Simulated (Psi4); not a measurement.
# doublet [AlH3]−: levels of theory compared

Aim: a comparison of 4 runs (UHF/STO-3G, UB3LYP/6-31G*, U-wB97X-V/def2-TZVPPD, UTPSSh/def2-TZVPPD) of doublet [AlH3]−. 

Program for the calculation: Psi4 1.11.

### 1 The molecule

[AlH3]− has 4 atoms, charge -1, and is taken as a doublet. SMILES of the parent species: `[AlH3]`. The coordinates come from a PBE0-D4/def2-TZVP relaxation. That shape belongs to the parent species and isn't relaxed for this state.

Bond lengths: Al1–H2 1.586 Å, Al1–H3 1.586 Å, Al1–H4 1.586 Å. Angles: H2–Al1–H3 120.0°, H2–Al1–H4 120.0°, H3–Al1–H4 120.0°.

### 2 Energy and forces at UHF/STO-3G (run 1)

The input, input.json:

```json
{
  "schema_name": "qcschema_input",
  "schema_version": 1,
  "molecule": {
    "schema_name": "qcschema_molecule",
    "schema_version": 2,
    "symbols": ["Al", "H", "H", "H"],
    "geometry": [0.02588925, -0.02796795, -0.0096376, 1.19657458, 1.26781726, 2.42565245, -2.53374479, -1.57225214, 0.19861022, 1.41616076, 0.21864131, -2.65298651],
    "molecular_charge": -1,
    "molecular_multiplicity": 2,
    "fix_symmetry": "c1",
    "fix_com": true,
    "fix_orientation": true
  },
  "driver": "gradient",
  "model": {
    "method": "scf",
    "basis": "STO-3G"
  },
  "keywords": {
    "reference": "uhf",
    "puream": true,
    "e_convergence": 1e-09,
    "d_convergence": 1e-08,
    "scf_type": "pk",
    "maxiter": 100
  }
}
```

Command:

```sh
psi4 --qcschema input.json -n 1 --memory 2200MB
```

stdout:

```text
[...]
  Running in c1 symmetry.
[...]
  Nuclear repulsion =   13.592190812029287
[...]
  Multiplicity = 2
[...]
  Nalpha       = 9
  Nbeta        = 8
[...]
    Number of basis functions: 12
[...]
   @UHF iter   1:  -240.40766385998913   -1.14232e+00   3.58304e-03 DIIS/ADIIS
[...]
   @UHF iter   9:  -240.41198096649532   -6.16751e-12   1.18036e-09 DIIS
[...]
   @S^2 Observed:                7.712286089E-01
[...]
    Orbital Energies [Eh]
    ---------------------
    Alpha Occupied:
       1A    -57.277028     2A     -4.248101     3A     -2.506331
       4A     -2.471162     5A     -2.471162     6A     -0.200659
       7A     -0.018767     8A     -0.018750     9A      0.278437
    Alpha Virtual:
      10A      0.742655    11A      1.020731    12A      1.020783
    Beta Occupied:
       1A    -57.263558     2A     -4.223982     3A     -2.459029
       4A     -2.459029     5A     -2.433865     6A     -0.154873
[...]
  @UHF Final Energy:  -240.41198096649532
   => Energetics <=
    Nuclear Repulsion Energy =             13.5921908120292869
    One-Electron Energy =                -370.0082699198511591
    Two-Electron Energy =                 116.0040981413265655
    Total Energy =                       -240.4119809664953209
  UHF NO Occupations:
  HONO-2 :    7  A 1.9986766
  HONO-1 :    8  A 1.9919984
[...]
 Multipole Moments:
 ------------------------------------------------------------------------------------
     Multipole            Electronic (a.u.)      Nuclear  (a.u.)        Total (a.u.)
 ------------------------------------------------------------------------------------
 L = 1.  Multiply by 2.5417464519 to convert [e a0] to [Debye]
 Dipole X            :         -0.4413556            0.4155508           -0.0258048
 Dipole Y            :          0.4770700           -0.4493769            0.0276931
 Dipole Z            :          0.1638606           -0.1540126            0.0098480
 Magnitude           :                                                    0.0391124
[...]
  -Total Gradient:
     Atom            X                  Y                   Z
    ------   -----------------  -----------------  -----------------
       1        0.000101701080    -0.000195950861     0.000068027735
       2        0.012115669822     0.013528172768     0.025274461945
       3       -0.026620019115    -0.015964478373     0.002143118503
       4        0.014402648213     0.002632256466    -0.027485608183
[...]
```

The result, in JSON:

```text
{
 "driver": "gradient",
 "model": {
  "method": "scf",
  "basis": "STO-3G"
 },
 "success": true,
 "return_result": [0.00010170108033458589, -0.00019595086082912775, 6.802773528999262e-05, 0.01211566982203198, 0.013528172767950958, 0.025274461945200555, -0.02662001911500711, -0.01596447837303859, 0.002143118502972439, 0.014402648212684777, 0.0026322564658837304, -0.027485608183457244],
 "properties": {
  "calcinfo_nbasis": 12,
  "calcinfo_nmo": 12,
  "calcinfo_nalpha": 9,
  "calcinfo_nbeta": 8,
  "calcinfo_natom": 4,
  "nuclear_repulsion_energy": 13.592190812029287,
  "return_energy": -240.41198096649532,
  "return_gradient": [0.00010170108033458589, -0.00019595086082912775, 6.802773528999262e-05, 0.01211566982203198, 0.013528172767950958, 0.025274461945200555, -0.02662001911500711, -0.01596447837303859, 0.002143118502972439, 0.014402648212684777, 0.0026322564658837304, -0.027485608183457244],
  "scf_one_electron_energy": -370.00826991985116,
  "scf_two_electron_energy": 116.00409814132657,
  "scf_dipole_moment": [-0.025804769865440225, 0.027693096825546215, 0.009848002618744078],
  "scf_total_energy": -240.41198096649532,
  "scf_total_gradient": [0.00010170108033458589, -0.00019595086082912775, 6.802773528999262e-05, 0.01211566982203198, 0.013528172767950958, 0.025274461945200555, -0.02662001911500711, -0.01596447837303859, 0.002143118502972439, 0.014402648212684777, 0.0026322564658837304, -0.027485608183457244],
  "scf_iterations": 9
 }
}
```

Run time: 2.3 s. Hardware: 1 thread of Intel Xeon Platinum 8259CL at 2.50GHz (Skylake/Cascade Lake), shared host; peak memory 0.18 GiB.

### 3 Energy and gradient at UB3LYP/6-31G(d) (Cartesian functions) (run 2)

The input, job.json:

```json
{
  "schema_name": "qcschema_input",
  "schema_version": 1,
  "molecule": {
    "schema_name": "qcschema_molecule",
    "schema_version": 2,
    "symbols": ["Al", "H", "H", "H"],
    "geometry": [0.02588925, -0.02796795, -0.0096376, 1.19657458, 1.26781726, 2.42565245, -2.53374479, -1.57225214, 0.19861022, 1.41616076, 0.21864131, -2.65298651],
    "molecular_charge": -1,
    "molecular_multiplicity": 2,
    "fix_symmetry": "c1"
  },
  "driver": "gradient",
  "model": {
    "method": "b3lyp",
    "basis": "6-31G*"
  },
  "keywords": {
    "reference": "uks",
    "puream": false,
    "e_convergence": 1e-09,
    "d_convergence": 1e-08,
    "scf_type": "pk",
    "dft_radial_points": 99,
    "dft_spherical_points": 590,
    "maxiter": 100
  }
}
```

Command:

```sh
psi4 --qcschema job.json -n 1 --memory 2200MB
```

stdout:

```text
[...]
  Running in c1 symmetry.
[...]
  Nuclear repulsion =   13.592190812029287
[...]
  Multiplicity = 2
[...]
  Nalpha       = 9
  Nbeta        = 8
[...]
    Number of basis functions: 25
[...]
   @UKS iter   1:  -244.13282177066370   -3.80424e-01   9.02728e-03 ADIIS/DIIS
[...]
   @UKS iter   9:  -244.20362919868467   -3.86535e-12   6.93807e-09 DIIS
[...]
   @S^2 Observed:                7.528510009E-01
[...]
    Orbital Energies [Eh]
    ---------------------
    Alpha Occupied:
       1A    -55.798159     2A     -3.889412     3A     -2.445631
       4A     -2.440681     5A     -2.440681     6A     -0.202912
       7A     -0.089465     8A     -0.089455     9A      0.076346
    Alpha Virtual:
      10A      0.242244    11A      0.243492    12A      0.243497
      13A      0.306721    14A      0.378179    15A      0.411683
      16A      0.411695    17A      0.690091    18A      0.690094
      19A      0.789002    20A      0.801959    21A      0.801961
      22A      1.164041    23A      1.283520    24A      1.283545
      25A      2.291607
[...]
  @UKS Final Energy:  -244.20362919868467
   => Energetics <=
    Nuclear Repulsion Energy =             13.5921908120292869
    One-Electron Energy =                -369.4344105908822939
    Two-Electron Energy =                 127.6987183774259194
    DFT Exchange-Correlation Energy =     -16.0601277972575858
    Empirical Dispersion Energy =           0.0000000000000000
    VV10 Nonlocal Energy =                  0.0000000000000000
    Total Energy =                       -244.2036291986846948
[...]
 Multipole Moments:
 ------------------------------------------------------------------------------------
     Multipole            Electronic (a.u.)      Nuclear  (a.u.)        Total (a.u.)
 ------------------------------------------------------------------------------------
 L = 1.  Multiply by 2.5417464519 to convert [e a0] to [Debye]
 Dipole X            :         -0.0004448            0.0006119            0.0001671
 Dipole Y            :          0.0004931           -0.0008742           -0.0003810
 Dipole Z            :          0.0001079            0.0000874            0.0001953
 Magnitude           :                                                    0.0004596
[...]
  -Total Gradient:
     Atom            X                  Y                   Z
    ------   -----------------  -----------------  -----------------
       1        0.000002254593    -0.000029589201     0.000022714757
       2       -0.003061100724    -0.003377425225    -0.006363114777
       3        0.006687607600     0.004043669256    -0.000547590571
       4       -0.003628728718    -0.000636651441     0.006887909071
[...]
```

The result, in JSON:

```text
{
 "driver": "gradient",
 "model": {
  "method": "b3lyp",
  "basis": "6-31G*"
 },
 "success": true,
 "return_result": [2.2545930288100956e-06, -2.9589201052069457e-05, 2.2714756531198665e-05, -0.0030611007239178603, -0.0033774252252602444, -0.00636311477742342, 0.00668760759986145, 0.004043669256460193, -0.0005475905712517418, -0.0036287287180791633, -0.0006366514412801307, 0.006887909070580581],
 "properties": {
  "calcinfo_nbasis": 25,
  "calcinfo_nmo": 25,
  "calcinfo_nalpha": 9,
  "calcinfo_nbeta": 8,
  "calcinfo_natom": 4,
  "nuclear_repulsion_energy": 13.592190812029287,
  "return_energy": -244.20362919868467,
  "return_gradient": [2.2545930288100956e-06, -2.9589201052069457e-05, 2.2714756531198665e-05, -0.0030611007239178603, -0.0033774252252602444, -0.00636311477742342, 0.00668760759986145, 0.004043669256460193, -0.0005475905712517418, -0.0036287287180791633, -0.0006366514412801307, 0.006887909070580581],
  "scf_one_electron_energy": -369.4344105908823,
  "scf_two_electron_energy": 127.69871837742592,
  "scf_xc_energy": -16.060127797257586,
  "scf_dipole_moment": [0.0001670697171399088, -0.0003810391969438151, 0.00019530226099444964],
  "scf_total_energy": -244.20362919868467,
  "scf_total_gradient": [2.2545930288100956e-06, -2.9589201052069457e-05, 2.2714756531198665e-05, -0.0030611007239178603, -0.0033774252252602444, -0.00636311477742342, 0.00668760759986145, 0.004043669256460193, -0.0005475905712517418, -0.0036287287180791633, -0.0006366514412801307, 0.006887909070580581],
  "scf_iterations": 9
 }
}
```

Run time: 12 s. Hardware: 1 thread of Intel Xeon Platinum 8259CL at 2.50GHz (Skylake/Cascade Lake), shared host; peak memory 0.38 GiB.

Run 3 isn't shown in full; the table further down has it.

### 4 Energy and forces at UTPSSh/def2-TZVPPD (run 4)

The input, alh3.xyz:

```xyz
4
AlH3
Al     0.013700    -0.014800    -0.005100
H      0.633200     0.670900     1.283600
H     -1.340800    -0.832000     0.105100
H      0.749400     0.115700    -1.403900
```

The input, calc.py:

```python
import psi4

psi4.set_memory(2200000000)
psi4.set_num_threads(1)
psi4.core.set_output_file('run.log', False)

with open('alh3.xyz') as f:
    atoms = ''.join(f.readlines()[2:])
mol = psi4.geometry('-1 2\n' + atoms + 'symmetry c1\nno_reorient\nno_com')

psi4.set_options({
    'reference': 'uks',
    'puream': True,
    'e_convergence': 1e-09,
    'd_convergence': 1e-08,
    'scf_type': 'pk',
    'dft_radial_points': 99,
    'dft_spherical_points': 590,
    'maxiter': 100,
})

energy_value, wavefunction = psi4.gradient('tpssh/def2-TZVPPD', return_wfn=True)
psi4.oeprop(wavefunction, 'WIBERG_LOWDIN_INDICES', 'MULLIKEN_CHARGES', 'LOWDIN_CHARGES')
print('gradient / Eh bohr^-1')
print(energy_value.np.round(6))
print(f'energy = {wavefunction.energy():.10f} Eh')
```

Command:

```sh
python calc.py
```

run.log:

```text
[...]
  Running in c1 symmetry.
[...]
  Nuclear repulsion =   13.592190814956911
[...]
  Multiplicity = 2
[...]
  Nalpha       = 9
  Nbeta        = 8
[...]
    Number of basis functions: 99
[...]
   @UKS iter   1:  -244.13852447504613   -3.46796e-01   3.47620e-03 ADIIS/DIIS
[...]
   @UKS iter  10:  -244.22808016244736   -7.24754e-12   3.87046e-09 DIIS
[...]
   @S^2 Observed:                7.544990250E-01
[...]
    Orbital Energies [Eh]
    ---------------------
    Alpha Occupied:
       1A    -55.653239     2A     -3.830249     3A     -2.377350
       4A     -2.371249     5A     -2.371248     6A     -0.192689
       7A     -0.083887     8A     -0.083878     9A      0.075090
    Alpha Virtual:
      10A      0.134976    11A      0.175114    12A      0.190663
      13A      0.190666    14A      0.199877    15A      0.199877
      16A      0.230953    17A      0.230956    18A      0.273348
      19A      0.311194    20A      0.316054    21A      0.316062
      22A      0.352034    23A      0.367987    24A      0.367988
      25A      0.394251    26A      0.420110    27A      0.420113
[...]
  @UKS Final Energy:  -244.22808016244736
   => Energetics <=
    Nuclear Repulsion Energy =             13.5921908149569113
    One-Electron Energy =                -369.5471126866527811
    Two-Electron Energy =                 129.7238664126523702
    DFT Exchange-Correlation Energy =     -17.9970247034038309
    Empirical Dispersion Energy =           0.0000000000000000
    VV10 Nonlocal Energy =                  0.0000000000000000
    Total Energy =                       -244.2280801624473554
[...]
 Multipole Moments:
 ------------------------------------------------------------------------------------
     Multipole            Electronic (a.u.)      Nuclear  (a.u.)        Total (a.u.)
 ------------------------------------------------------------------------------------
 L = 1.  Multiply by 2.5417464519 to convert [e a0] to [Debye]
 Dipole X            :         -0.4409516            0.4155508           -0.0254008
 Dipole Y            :          0.4764416           -0.4493769            0.0270648
 Dipole Z            :          0.1639654           -0.1540127            0.0099527
 Magnitude           :                                                    0.0384286
[...]
  -Total Gradient:
     Atom            X                  Y                   Z
    ------   -----------------  -----------------  -----------------
       1        0.000008280078    -0.000038318469     0.000024276354
       2       -0.002511702399    -0.002763617956    -0.005216010310
       3        0.005478823666     0.003318869519    -0.000450214839
       4       -0.002975125847    -0.000516715906     0.005642153515
[...]
  Mulliken Charges: (a.u.)
   Center  Symbol    Alpha    Beta     Spin     Total
       1    AL     7.38108  6.29431  1.08677 -0.67539
       2     H     0.53964  0.56856 -0.02892 -0.10820
       3     H     0.53964  0.56856 -0.02892 -0.10820
       4     H     0.53964  0.56856 -0.02892 -0.10821
   Total alpha =  9.00000, Total beta =  8.00000, Total charge = -1.00000
  Lowdin Charges: (a.u.)
   Center  Symbol    Alpha    Beta     Spin     Total
       1    AL     6.86651  6.16838  0.69813 -0.03489
       2     H     0.71117  0.61054  0.10063 -0.32171
[...]
```

The script printed:

```text
gradient / Eh bohr^-1
[[ 8.000e-06 -3.800e-05  2.400e-05]
 [-2.512e-03 -2.764e-03 -5.216e-03]
 [ 5.479e-03  3.319e-03 -4.500e-04]
 [-2.975e-03 -5.170e-04  5.642e-03]]
energy = -244.2280801624 Eh
```

It took 62 s on 1 thread of Intel Xeon Platinum 8259CL at 2.50GHz (Skylake/Cascade Lake), shared host; peak memory 1.1 GiB.

### 5 The series

```
run                                level  Cartesian functions         integration grid  energy (Eh)  HOMO energy (eV)  LUMO energy (eV)   ⟨S²⟩  wall time
  1                           UHF/STO-3G                   no                        –  -240.411981              7.58             20.21  0.771      2.3 s
  2  UB3LYP/6-31G* (Cartesian functions)                  yes  99 radial × 590 angular  -244.203629              2.08              4.17  0.753       12 s
  3                U-wB97X-V/def2-TZVPPD                   no  99 radial × 590 angular  -244.156862              0.09              4.84  0.754       70 s
  4                   UTPSSh/def2-TZVPPD                   no  99 radial × 590 angular  -244.228080              2.04              3.61  0.754       62 s
```

### 6 Outcome

```
                                 quantity          value
                      run 4: total energy  -244.22808 Eh
run 4: HOMO energy (highest over α and β)        2.04 eV
 run 4: LUMO energy (lowest over α and β)        3.61 eV
                              run 4: ⟨S²⟩          0.754
          run 4: largest force on an atom     0.330 eV/Å
```

Totals of different functionals can't be ranked against each other. In runs 1, 2, 3, 4 the HOMO lies above zero, so the outermost electron may be held by the basis alone. In run 1 the basis is minimal, so the values are rough. All runs together took 2.4 min, the longest 70 s.
